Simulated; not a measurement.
Input file:

```yaml
crystal:
  periodic: [false, false, false]
  atoms:
    - {symbol: C, position_ang: [0.000000, 0.000000, 0.155173]}
    - {symbol: C, position_ang: [0.000000, 0.000000, 1.373356]}
    - {symbol: C, position_ang: [0.000000, 0.000000, -1.306250]}
    - {symbol: H, position_ang: [0.000000, 0.000000, 2.439113]}
    - {symbol: H, position_ang: [0.000000, 1.021145, -1.695941]}
    - {symbol: H, position_ang: [0.884337, -0.510572, -1.695941]}
    - {symbol: H, position_ang: [-0.884337, -0.510572, -1.695941]}
basis:
  gaussian: {orbitals: STO-3G}
magnetization: {spin_polarized: true, initial_magnetization: 0}
hamiltonian: {xc: {name: PBE}}
output: {orbitals: {seedname: orbitals}}
```

```sh
$ dft run in.yaml --threads 1 --pin off --events-out ev --progress --plain --max-ram 4160MiB --backend cpu
```

Output:

```
259 factors; integrals over basis functions are off by at most 2.6e-5 eV
mean field evaluation 1: about -3130.8188 eV, gradient 5.4e0 eV
mean field evaluation 2: about -3130.0902 eV, gradient 1.3e1 eV
mean field evaluation 4: about -3130.9822 eV, gradient 3.3e-1 eV
mean field evaluation 8: about -3130.8571 eV, gradient 4.9e-3 eV
mean field -3130.85707829 eV, -115.0568754559 hartree, gradient 1.6e-5 eV, S^2 0.000000; 0 other end points of the search recorded, 0 dependent functions left out
reference -3130.85709813 eV, -115.0568761851 hartree; 11, 11 occupied and 8, 8 virtual orbitals, 259 factors
Total energy: -3130.85709813 eV, -115.0568761851 hartree
```

Ran on 1 thread of AMD EPYC 7R13, shared host: 0.51 s wall, 0.12 GiB peak host memory.
